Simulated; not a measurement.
# AlBH4O: harmonic frequencies at the relaxed geometry from a Python script

At which frequencies does AlBH4O vibrate? Wanted for AlBH4O: harmonic frequencies at the relaxed geometry.

Program: an electronic-structure code through its Python package. Level of theory: PBE0/def2-SVP. These are calculated values, not measurements.

### 1 Starting point

Bond lengths: O1–B2 1.406 Å, B2–Al3 2.038 Å, O1–H4 0.930 Å, B2–H5 1.199 Å, Al3–H6 1.594 Å, Al3–H7 1.655 Å. Angles: O1–B2–Al3 118.8°, O1–B2–H5 120.8°, Al3–B2–H5 120.4°, B2–O1–H4 105.6°, B2–Al3–H6 121.6°, B2–Al3–H7 120.3°, H6–Al3–H7 118.1°.

No structure file is read: the coordinates are typed or built in the script.

### 2 The code

Contents of albh4o.py:

```python
"""Harmonic frequencies of AlBH4O at its relaxed geometry."""

import argparse
import itertools

import dft as az
from ase import Atoms
from ase.data import atomic_numbers, covalent_radii
from ase.thermochemistry import IdealGasThermo
import numpy as np

parser = argparse.ArgumentParser(description="Harmonic frequencies of AlBH4O at its relaxed geometry.")
parser.add_argument("--basis", required=True, help="Gaussian basis set")
parser.add_argument("--xc", required=True, help="exchange-correlation functional")
args = parser.parse_args()

mol = (
    az.Crystal.molecule()
    .atom("O", [-1.6515, 0.2651, -0.6549])
    .atom("B", [-0.2535, 0.1948, -0.7919])
    .atom("Al", [0.8886, 0.0006, 0.8852])
    .atom("H", [-1.9537, -0.6129, -0.7142])
    .atom("H", [0.2585, 0.2231, -1.8755])
    .atom("H", [0.2378, -0.0237, 2.3405])
    .atom("H", [2.535, -0.115, 0.7651])
)

job = mol.calculation()
job = job.basis(gaussian=args.basis).functional(args.xc)
symbols = [site.symbol for site in mol.cartesian_sites]
start = np.array([site.position_ang for site in mol.cartesian_sites], dtype=float)
def progress(event):
    if event["event"] == "relax_step":
        row = event["data"]
        print(f"step {row['step']:3d}  E = {row['lagrangian_ev']:.6f} eV  largest force component {row['allowed_force_max_ev_ang']:.4f} eV/A")


data = job.relax(force_tolerance=0.003).session().plan().execute(on_event=progress).report
end = np.array(data["positions_ang"])

# pairs closer than 1.2 times the sum of covalent radii, before or after
radius = [covalent_radii[atomic_numbers[s]] for s in symbols]
span = lambda where, i, j: np.linalg.norm(where[i] - where[j])
bonded = [(i, j) for i, j in itertools.combinations(range(len(symbols)), 2) if min(span(start, i, j), span(end, i, j)) < 1.2 * (radius[i] + radius[j])]
print("pair        before    after (A)")
for i, j in bonded:
    print(f"{symbols[i]}{i}-{symbols[j]}{j}".ljust(10), f"{span(start, i, j):8.4f} {span(end, i, j):8.4f}")
for first, second in list(itertools.combinations(bonded, 2)):
    shared = set(first) & set(second)
    if shared and symbols[(j := shared.pop())] != "H":
        i, k = sorted((set(first) | set(second)) - {j})
        u, v = end[i] - end[j], end[k] - end[j]
        angle = np.degrees(np.arccos(np.clip(u @ v / np.linalg.norm(u) / np.linalg.norm(v), -1, 1)))
        print(f"final angle {symbols[i]}{i}-{symbols[j]}{j}-{symbols[k]}{k}: {angle:.2f} deg")

# frequencies need a stationary point, so they are taken at the relaxed geometry
minimum = az.Crystal.molecule()
for symbol, place in zip(symbols, end):
    minimum = minimum.atom(symbol, place.tolist())
vibrating = (
    minimum.calculation()
    .basis(gaussian=args.basis)
    .functional(args.xc)
    .phonons(temperatures=(100, 500, 100))
)
vib = vibrating.run(threads=1, pin="off").report["vibrations"]
sums = vib["harmonic_sums"]
modes = [m["omega_inv_cm"] for m in sums["modes_at_gamma"] if m["rigid_motion"] == "no"]
for number, w in enumerate(modes, start=1):
    print(f"mode {number:2d} {w:9.1f} 1/cm {w / 8065.544 * 1000:8.2f} meV")
print("imaginary modes:", sum(w < 0 for w in modes), " zero-point energy:", round(sums["zero_point_energy_ev"], 4), "eV")
# rigid rotor and ideal gas, symmetry number taken as one
gas = IdealGasThermo(vib_energies=[w / 8065.544 for w in modes if w > 0], geometry="linear" if len(modes) == 3 * len(symbols) - 5 else "nonlinear",
                     atoms=Atoms(symbols, positions=end), symmetrynumber=1, spin=0.0)
print(f"H(298 K) - E = {gas.get_enthalpy(298.15, verbose=False):.4f} eV")
print(f"S(298 K, 1 bar) = {96485.33 * gas.get_entropy(298.15, 1e5, verbose=False):.1f} J/(mol K) with symmetry number 1")

# all hydrogen replaced by deuterium
heavier = vibrating.phonons(masses={"H": 2.014102}).run(threads=1, pin="off").report["vibrations"]["harmonic_sums"]
print("deuterated (1/cm):", " ".join(f"{m['omega_inv_cm']:.0f}" for m in heavier["modes_at_gamma"] if m["rigid_motion"] == "no"))
print("zero-point energy falls by", round(sums["zero_point_energy_ev"] - heavier["zero_point_energy_ev"], 4), "eV")
```

### 3 Running it

Launch:

```
python albh4o.py --basis def2-SVP --xc PBE0
```

Output:

```text
step   1  E = -9373.582771 eV  largest force component 1.9525 eV/A
step   2  E = -9373.822929 eV  largest force component 0.8801 eV/A
step   3  E = -9373.951131 eV  largest force component 2.6494 eV/A
step   4  E = -9374.130453 eV  largest force component 2.8225 eV/A
step   5  E = -9374.509417 eV  largest force component 1.9053 eV/A
step   6  E = -9374.610464 eV  largest force component 0.7641 eV/A
step   7  E = -9374.624524 eV  largest force component 0.2257 eV/A
step   8  E = -9374.629287 eV  largest force component 0.5924 eV/A
step   9  E = -9374.643946 eV  largest force component 0.3063 eV/A
step  10  E = -9374.663085 eV  largest force component 0.1048 eV/A
step  11  E = -9374.668440 eV  largest force component 0.1027 eV/A
step  12  E = -9374.661790 eV  largest force component 0.5906 eV/A
step  13  E = -9374.674785 eV  largest force component 0.0415 eV/A
step  14  E = -9374.677932 eV  largest force component 0.1240 eV/A
step  15  E = -9374.679029 eV  largest force component 0.1086 eV/A
step  16  E = -9374.679776 eV  largest force component 0.0996 eV/A
step  17  E = -9374.680494 eV  largest force component 0.0363 eV/A
step  18  E = -9374.680515 eV  largest force component 0.0334 eV/A
step  19  E = -9374.680572 eV  largest force component 0.0050 eV/A
step  20  E = -9374.680574 eV  largest force component 0.0004 eV/A
pair        before    after (A)
O0-B1        1.4065   1.3550
O0-H3        0.9304   0.9648
B1-Al2       2.0383   2.1469
B1-H4        1.1988   1.2247
Al2-H5       1.5944   1.6008
Al2-H6       1.6548   1.6007
final angle B1-O0-H3: 113.23 deg
final angle O0-B1-Al2: 118.94 deg
final angle O0-B1-H4: 117.87 deg
final angle Al2-B1-H4: 123.20 deg
final angle B1-Al2-H5: 121.90 deg
final angle B1-Al2-H6: 121.89 deg
final angle H5-Al2-H6: 116.18 deg
mode  1     110.3 1/cm    13.68 meV
mode  2     192.0 1/cm    23.80 meV
mode  3     321.6 1/cm    39.87 meV
mode  4     492.0 1/cm    61.00 meV
mode  5     602.3 1/cm    74.68 meV
mode  6     614.9 1/cm    76.23 meV
mode  7     789.5 1/cm    97.89 meV
mode  8     886.6 1/cm   109.92 meV
mode  9     986.7 1/cm   122.34 meV
mode 10    1194.0 1/cm   148.04 meV
mode 11    1354.1 1/cm   167.88 meV
mode 12    1892.8 1/cm   234.67 meV
mode 13    1893.4 1/cm   234.76 meV
mode 14    2496.8 1/cm   309.56 meV
mode 15    3854.9 1/cm   477.94 meV
imaginary modes: 0  zero-point energy: 1.0961 eV
H(298 K) - E = 1.2650 eV
S(298 K, 1 bar) = 295.6 J/(mol K) with symmetry number 1
deuterated (1/cm): 83 173 233 421 477 495 583 702 712 970 1320 1361 1371 1846 2806
zero-point energy falls by 0.2559 eV
```

Run time: 1.8 min. Hardware: 1 thread of Arm Neoverse V2, shared host; peak memory 0.25 GiB.

### 4 The engine's runs

From the records of these 3 runs:

| run | kind of run | energy from run 1 (eV) | SCF cycles in all | CPU time (s) |
| --- | --- | --- | --- | --- |
| 1 | relaxation | 0.0000 | 141 | 32 |
| 2 | phonons | 0.0000 | 241 | 38 |
| 3 | phonons | 0.0000 | 241 | 39 |

### 5 How the relaxation of run 1 went

The steps of the relaxation:

| step | E - E(step 1) (eV) | largest force component (eV/Å) |
| --- | --- | --- |
| 1 | 0.0000 | 1.9525 |
| 2 | -0.2402 | 0.8801 |
| 3 | -0.3684 | 2.6494 |
| 4 | -0.5477 | 2.8225 |
| 5 | -0.9266 | 1.9053 |
| 6 | -1.0277 | 0.7641 |
| 7 | -1.0418 | 0.2257 |
| 8 | -1.0465 | 0.5924 |
| 9 | -1.0612 | 0.3063 |
| 10 | -1.0803 | 0.1048 |
| 11 | -1.0857 | 0.1027 |
| 12 | -1.0790 | 0.5906 |
| 13 | -1.0920 | 0.0415 |
| 14 | -1.0952 | 0.1240 |
| 15 | -1.0963 | 0.1086 |
| 16 | -1.0970 | 0.0996 |
| 17 | -1.0977 | 0.0363 |
| 18 | -1.0977 | 0.0334 |
| 19 | -1.0978 | 0.0050 |
| 20 | -1.0978 | 0.0004 |

Step 1 is the start. Step 12 was tried and not accepted.

Before: Bond lengths: O1–B2 1.406 Å, B2–Al3 2.038 Å, O1–H4 0.930 Å, B2–H5 1.199 Å, Al3–H6 1.594 Å, Al3–H7 1.655 Å. Angles: O1–B2–Al3 118.8°, O1–B2–H5 120.8°, Al3–B2–H5 120.4°, B2–O1–H4 105.6°, B2–Al3–H6 121.6°, B2–Al3–H7 120.3°, H6–Al3–H7 118.1°.

After: Bond lengths: O1–B2 1.355 Å, B2–Al3 2.147 Å, O1–H4 0.965 Å, B2–H5 1.225 Å, Al3–H6 1.601 Å, Al3–H7 1.601 Å. Angles: O1–B2–Al3 118.9°, O1–B2–H5 117.9°, Al3–B2–H5 123.2°, B2–O1–H4 113.2°, B2–Al3–H6 121.9°, B2–Al3–H7 121.9°, H6–Al3–H7 116.2°.

### 6 Vibrations

Frequencies (cm⁻¹; negative: imaginary): 110, 192, 322, 492, 602, 615, 790, 887, 987, 1194, 1354, 1893, 1893, 2497, 3855.

### 7 Summary of results

| quantity | value |
| --- | --- |
| runs compared | 3 |
| highest frequency | 3855 cm⁻¹ |
| imaginary modes | 0 |
| zero-point energy | 1.096 eV |

What this shows: Run 1: After 18 moves the largest shift is 1.018 Å. So large a move can change the bonding: the results belong to the relaxed structure. All frequencies are real, so the geometry is a minimum. The values are harmonic; measured fundamentals also hold anharmonic shifts, mostly downward for stretches. Notes:
- The frequencies are harmonic and unscaled, in a modest basis.
- The entropy takes a symmetry number of 1; a symmetric molecule's is lower by R ln(sigma).
